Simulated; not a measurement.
Nudged elastic band run: H$_{6}$OSi$_{2}$

Input:

```yaml
crystal:
  periodic: [false, false, false]
  atoms:
    - { symbol: Si, position_ang: [0.406534, 0.044415, -0.165275] }
    - { symbol: O, position_ang: [0.420702, -0.239129, 1.482993] }
    - { symbol: Si, position_ang: [-0.541886, -0.486268, 2.828732] }
    - { symbol: H, position_ang: [-1.605187, -1.514331, 2.541414] }
    - { symbol: H, position_ang: [0.335514, -0.973017, 3.944112] }
    - { symbol: H, position_ang: [-1.209286, 0.798499, 3.241863] }
    - { symbol: H, position_ang: [1.829153, 0.098563, -0.637627] }
    - { symbol: H, position_ang: [-0.273697, 1.352011, -0.475119] }
    - { symbol: H, position_ang: [-0.320247, -1.061441, -0.884793] }
basis:
  gaussian: { orbitals: def2-SVP }
hamiltonian:
  xc: pbe
neb:
  order_check: false
  images: 9
  f_tol: 0.05
  max_iterations: 60
  final_atoms:
    - { symbol: Si, position_ang: [0.10387741, 0.08357147, -0.72785074] }
    - { symbol: O, position_ang: [0.83384123, -0.13127254, 1.18195511] }
    - { symbol: Si, position_ang: [-0.30835639, -0.51768781, 2.43671341] }
    - { symbol: H, position_ang: [-0.96793015, -1.83092991, 2.15580502] }
    - { symbol: H, position_ang: [0.51063685, -0.61323434, 3.69712986] }
    - { symbol: H, position_ang: [-1.25708521, 0.63024652, 2.47877477] }
    - { symbol: H, position_ang: [1.69374421, -0.59013775, 1.18729521] }
    - { symbol: H, position_ang: [-0.3504521, 1.51612411, -0.36452052] }
    - { symbol: H, position_ang: [-1.21667584, -0.52737775, -0.16900213] }
  initial_path:
    images:
      - { positions_ang: [[0.406534, 0.044415, -0.165275], [0.420702, -0.239129, 1.482993], [-0.541886, -0.486268, 2.828732], [-1.605187, -1.514331, 2.541414], [0.335514, -0.973017, 3.944112], [-1.209286, 0.798499, 3.241863], [1.829153, 0.098563, -0.637627], [-0.273697, 1.352011, -0.475119], [-0.320247, -1.061441, -0.884793]] }
      - { positions_ang: [[0.32757861, 0.03500822, -0.13210659], [0.54438217, -0.19408211, 1.50138697], [-0.49092782, -0.46969548, 2.76895945], [-1.52742075, -1.45672193, 2.38534725], [0.30037718, -1.00729943, 3.89642696], [-1.15922174, 0.80311086, 3.1842453], [1.79100329, 0.07437022, -0.44389117], [-0.35052474, 1.32094838, -0.478377], [-0.3936462, -1.08633674, -0.80569116]] }
      - { positions_ang: [[0.24862323, 0.02560144, -0.09893817], [0.66806233, -0.14903522, 1.51978094], [-0.43996965, -0.45312297, 2.7091869], [-1.4496545, -1.39911285, 2.2292805], [0.26524035, -1.04158186, 3.84874192], [-1.10915748, 0.80772273, 3.12662759], [1.75285359, 0.05017744, -0.25015534], [-0.42735247, 1.28988576, -0.481635], [-0.4670454, -1.11123247, -0.72658932]] }
      - { positions_ang: [[0.16966784, 0.01619466, -0.06576976], [0.7917425, -0.10398832, 1.53817491], [-0.38901147, -0.43655045, 2.64941434], [-1.37188825, -1.34150378, 2.07321375], [0.23010353, -1.07586429, 3.80105687], [-1.05909322, 0.81233459, 3.06900989], [1.71470388, 0.02598465, -0.05641951], [-0.50418021, 1.25882314, -0.48489301], [-0.5404446, -1.13612821, -0.64748748]] }
      - { positions_ang: [[0.09071245, 0.00678788, -0.03260135], [0.91542266, -0.05894143, 1.55656888], [-0.3380533, -0.41997793, 2.58964179], [-1.294122, -1.2838947, 1.91714699], [0.19496671, -1.11014673, 3.75337183], [-1.00902896, 0.81694646, 3.01139218], [1.67655417, 0.00179187, 0.13731632], [-0.58100795, 1.22776052, -0.48815101], [-0.61384379, -1.16102394, -0.56838564]] }
      - { positions_ang: [[0.01175707, -0.0026189, 0.00056706], [1.03910283, -0.01389454, 1.57496285], [-0.28709512, -0.40340541, 2.52986924], [-1.21635575, -1.22628563, 1.76108024], [0.15982988, -1.14442916, 3.70568679], [-0.9589647, 0.82155832, 2.95377448], [1.63840447, -0.02240091, 0.33105215], [-0.65783568, 1.1966979, -0.49140901], [-0.68724299, -1.18591968, -0.4892838]] }
      - { positions_ang: [[0.03018113, 0.01461918, -0.1451165], [0.99805051, -0.03737014, 1.4963613], [-0.29134738, -0.42626189, 2.51123807], [-1.16667063, -1.34721449, 1.8400252], [0.22999128, -1.03819019, 3.7039754], [-1.0185888, 0.78329596, 2.85877454], [1.64947242, -0.13594828, 0.50230076], [-0.59635897, 1.26058314, -0.46603131], [-0.79312956, -1.05421129, -0.42522746]] }
      - { positions_ang: [[0.0486052, 0.03185725, -0.29080006], [0.95699819, -0.06084574, 1.41775975], [-0.29559963, -0.44911837, 2.49260691], [-1.11698551, -1.46814334, 1.91897015], [0.30015267, -0.93195123, 3.70226402], [-1.0782129, 0.7450336, 2.7637746], [1.66054036, -0.24949565, 0.67354937], [-0.53488225, 1.32446838, -0.44065362], [-0.89901613, -0.92250291, -0.36117113]] }
      - { positions_ang: [[0.06702927, 0.04909532, -0.43648362], [0.91594587, -0.08432134, 1.3391582], [-0.29985188, -0.47197485, 2.47397574], [-1.06730039, -1.5890722, 1.99791511], [0.37031406, -0.82571226, 3.70055263], [-1.13783701, 0.70677124, 2.66877465], [1.67160831, -0.36304301, 0.84479799], [-0.47340553, 1.38835362, -0.41527592], [-1.0049027, -0.79079452, -0.2971148]] }
      - { positions_ang: [[0.08545334, 0.0663334, -0.58216718], [0.87489355, -0.10779694, 1.26055666], [-0.30410414, -0.49483133, 2.45534458], [-1.01761527, -1.71000105, 2.07686007], [0.44047546, -0.7194733, 3.69884125], [-1.19746111, 0.66850888, 2.57377471], [1.68267626, -0.47659038, 1.0160466], [-0.41192882, 1.45223887, -0.38989822], [-1.11078927, -0.65908614, -0.23305846]] }
      - { positions_ang: [[0.10387741, 0.08357147, -0.72785074], [0.83384123, -0.13127254, 1.18195511], [-0.30835639, -0.51768781, 2.43671341], [-0.96793015, -1.83092991, 2.15580502], [0.51063685, -0.61323434, 3.69712986], [-1.25708521, 0.63024652, 2.47877477], [1.69374421, -0.59013775, 1.18729521], [-0.3504521, 1.51612411, -0.36452052], [-1.21667584, -0.52737775, -0.16900213]] }
```

Command:

```bash
$ dft run input.yaml --threads 1 --pin off --max-ram 2048MiB --backend cpu --events-out ev --progress --plain --runs-dir out
```

Output, in part (warnings, iteration lines, the closing report on the highest movable image, with atoms numbered from 0):

```
NEB end point (image 0): max|allowed force component| = 1.023e-2 eV/Å (the criterion of neb.relax_end_points is 1.000e-2)
NEB end point (image 10): max|allowed force component| = 2.124e-2 eV/Å (the criterion of neb.relax_end_points is 1.000e-2)
NEB iter   1: max|band force component| = 4.786e0 eV/Å  barrier→ = 4.5504 eV  barrier← = 2.1714 eV  Δτ_max = 0.1998 Å  (263 SCF iters)
NEB iter   2: max|band force component| = 2.645e0 eV/Å  barrier→ = 3.4949 eV  barrier← = 1.1158 eV  Δτ_max = 0.2000 Å  (251 SCF iters)
NEB iter   3: max|band force component| = 1.258e0 eV/Å  barrier→ = 3.2110 eV  barrier← = 0.8319 eV  Δτ_max = 0.1980 Å  (239 SCF iters)
NEB iter   4: max|band force component| = 7.400e-1 eV/Å  barrier→ = 3.0622 eV  barrier← = 0.6832 eV  Δτ_max = 0.1976 Å  (243 SCF iters)
NEB iter   5: max|band force component| = 6.168e-1 eV/Å  barrier→ = 2.9777 eV  barrier← = 0.5987 eV  Δτ_max = 0.1986 Å  (236 SCF iters)
NEB iter   6: max|band force component| = 5.551e-1 eV/Å  barrier→ = 2.9635 eV  barrier← = 0.5845 eV  Δτ_max = 0.1904 Å  (231 SCF iters)
NEB iter   7: max|band force component| = 1.486e0 eV/Å  barrier→ = 2.8850 eV  barrier← = 0.5060 eV  CI = image 6  Δτ_max = 0.1969 Å  (236 SCF iters)
NEB iter   8: max|band force component| = 5.416e-1 eV/Å  barrier→ = 3.0646 eV  barrier← = 0.6856 eV  CI = image 6  Δτ_max = 0.1996 Å  (238 SCF iters)
NEB iter   9: max|band force component| = 3.503e-1 eV/Å  barrier→ = 3.0420 eV  barrier← = 0.6629 eV  CI = image 6  Δτ_max = 0.2000 Å  (235 SCF iters)
NEB iter  10: max|band force component| = 5.917e-1 eV/Å  barrier→ = 3.0344 eV  barrier← = 0.6554 eV  CI = image 6  Δτ_max = 0.1012 Å  (241 SCF iters)
NEB iter  11: max|band force component| = 2.323e-1 eV/Å  barrier→ = 3.0324 eV  barrier← = 0.6533 eV  CI = image 6  Δτ_max = 0.1910 Å  (234 SCF iters)
NEB iter  12: max|band force component| = 1.981e-1 eV/Å  barrier→ = 3.0287 eV  barrier← = 0.6497 eV  CI = image 6  Δτ_max = 0.1799 Å  (234 SCF iters)
NEB iter  13: max|band force component| = 1.624e-1 eV/Å  barrier→ = 3.0251 eV  barrier← = 0.6461 eV  CI = image 6  Δτ_max = 0.1981 Å  (231 SCF iters)
NEB iter  14: max|band force component| = 6.178e-1 eV/Å  barrier→ = 3.0219 eV  barrier← = 0.6429 eV  CI = image 6  Δτ_max = 0.0993 Å  (242 SCF iters)
NEB iter  15: max|band force component| = 3.343e-1 eV/Å  barrier→ = 3.0194 eV  barrier← = 0.6404 eV  CI = image 6  Δτ_max = 0.1007 Å  (234 SCF iters)
NEB iter  16: max|band force component| = 3.925e-1 eV/Å  barrier→ = 3.0181 eV  barrier← = 0.6391 eV  CI = image 6  Δτ_max = 0.0501 Å  (232 SCF iters)
NEB iter  17: max|band force component| = 1.038e-1 eV/Å  barrier→ = 3.0176 eV  barrier← = 0.6386 eV  CI = image 6  Δτ_max = 0.1015 Å  (238 SCF iters)
NEB iter  18: max|band force component| = 5.162e-1 eV/Å  barrier→ = 3.0174 eV  barrier← = 0.6384 eV  CI = image 6  Δτ_max = 0.0503 Å  (239 SCF iters)
NEB iter  19: max|band force component| = 2.153e-1 eV/Å  barrier→ = 3.0172 eV  barrier← = 0.6382 eV  CI = image 6  Δτ_max = 0.0350 Å  (229 SCF iters)
NEB iter  20: max|band force component| = 2.952e-2 eV/Å  barrier→ = 3.0172 eV  barrier← = 0.6381 eV  CI = image 6  Δτ_max = 0.0000 Å  (425 SCF iters)
Total energy: -17881.05714004 eV, -657.1167296807 hartree
Atom 0 at     0.226814     0.070503    -0.510078 Å, force    -0.000817     0.002106    -0.000729 eV/Å
Atom 1 at     0.656833     0.064625     1.393119 Å, force     0.001038    -0.005313     0.002719 eV/Å
Atom 2 at    -0.308108    -0.554812     2.668452 Å, force     0.000001     0.002203    -0.000515 eV/Å
Atom 3 at    -0.669520    -1.987105     2.387610 Å, force     0.000389     0.000149     0.001244 eV/Å
Atom 4 at     0.481670    -0.469715     3.940652 Å, force    -0.000242     0.000063     0.000347 eV/Å
Atom 5 at    -1.549347     0.286697     2.742839 Å, force    -0.000734     0.000164    -0.001276 eV/Å
Atom 6 at     1.263853    -0.647685     0.575099 Å, force     0.000254     0.001374    -0.002389 eV/Å
Atom 7 at     0.190393     1.554738    -0.827008 Å, force    -0.000340    -0.000237     0.000493 eV/Å
Atom 8 at    -1.250989    -0.297944    -0.494385 Å, force     0.000450    -0.000508     0.000105 eV/Å
Dipole moment:    -0.097269    -0.108336     0.228266 e Å
```

It converged. Neighbouring images differ by up to 1.8 eV, so the band resolves the path poorly. A vibrational analysis at the climbing image gives one clearly imaginary mode, 1271i cm⁻¹: a first-order saddle point. The orbitals stay closed-shell, which can raise the energy where a bond breaks towards radicals; this wasn't checked here.

Final band (atoms are numbered from 1 in the order of the input):

```
image  path coordinate (Å)  energy (eV)  Si1–H7 (Å)  O2–H7 (Å)
    0                 0.00         0.00        1.50       2.57
    1                 0.65         0.00        1.50       2.57
    2                 1.31         0.01        1.50       2.58
    3                 1.96         0.01        1.50       2.61
    4                 2.61         0.09        1.50       2.49
    5                 3.27         1.26        1.49       1.92
    6                 3.92         3.02        1.66       1.24
    7                 4.35         2.62        2.08       1.00
    8                 4.78         2.44        2.44       0.98
    9                 5.22         2.40        2.55       0.97
   10                 5.65         2.38        2.58       0.97
```

Run time: 3.1 min on 1 thread of Intel(R) Xeon(R) 6975P-C (Granite Rapids), on a shared host, peak memory 0.16 GiB.
